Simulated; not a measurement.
Input file for the program: R-CCSD(T)/def2-QZVPPD on H2S (SMILES S). Files ending in .json are basis or fitting sets from the Basis Set Exchange.

Input:
```yaml
crystal:
  periodic: [false, false, false]
  atoms:
    - {symbol: S, position_ang: [0.59242906, 0.25363794, -0.78131233]}
    - {symbol: H, position_ang: [-0.37094659, 1.06903175, -0.32430636]}
    - {symbol: H, position_ang: [-0.25053208, -0.78790158, -0.86331370]}
basis:
  gaussian:
    orbitals: def2-QZVPPD.json
magnetization: {spin_polarized: false}
correlation: {method: ccsd_t, electrons: outside_noble_gas}
scf: {lower_state_search: off}
```

Output:

```
WARN dft: RAYON_NUM_THREADS=1 ignored (pool sized by the plan → 1); use --threads N
Functional definition: HF
these checks for a lower state are left out or cut short: stability, starts, cluster_reference, orbital_swaps, neighbouring_geometries, increment
integrals: 0.32 GiB planned
847 factors; integrals over basis functions are off by at most 1.1e-3 eV
mean field: 0.26 GiB planned
mean field evaluation 1: about -10849.1324 eV, gradient 1.1e1 eV
mean field evaluation 2: about -10849.1329 eV, gradient 1.1e1 eV
mean field evaluation 4: about -10849.6957 eV, gradient 1.5e0 eV
mean field evaluation 8: about -10849.7113 eV, gradient 7.5e-2 eV
mean field -10849.71136165 eV, -398.7195383422 hartree, gradient 4.3e-6 eV, S^2 0.000000; 0 other end points of the search recorded, 0 dependent functions left out
5 core orbitals not correlated
reference -10849.71136165 eV, -398.7195383422 hartree; 4, 4 occupied and 136, 136 virtual orbitals, 847 factors
second order -5.64901205 eV of doubles, -0.00000000 eV of singles
coupled cluster: 0.59 GiB planned
cycle   1  -6.06475493 eV  change   -4.2e-1 eV  update   4.9e-2
cycle   2  -6.23506507 eV  change   -1.7e-1 eV  update   1.6e-2
cycle   3  -6.24648439 eV  change   -1.1e-2 eV  update   4.4e-3
cycle   4  -6.24524796 eV  change    1.2e-3 eV  update   1.3e-3
cycle   5  -6.24484545 eV  change    4.0e-4 eV  update   3.0e-4
cycle   6  -6.24476880 eV  change    7.7e-5 eV  update   9.8e-5
cycle   7  -6.24476660 eV  change    2.2e-6 eV  update   2.8e-5
cycle   8  -6.24476793 eV  change   -1.3e-6 eV  update   8.0e-6
perturbative correction -0.25900224 eV, -0.0095181567 hartree
Total energy: -10856.21513182 eV, -398.9585474875 hartree
Checks for a lower state left out: stability, starts, cluster_reference, orbital_swaps, neighbouring_geometries, increment
```

The calculation finished and met its thresholds.

Cost: about 11 core-seconds (a rough figure).
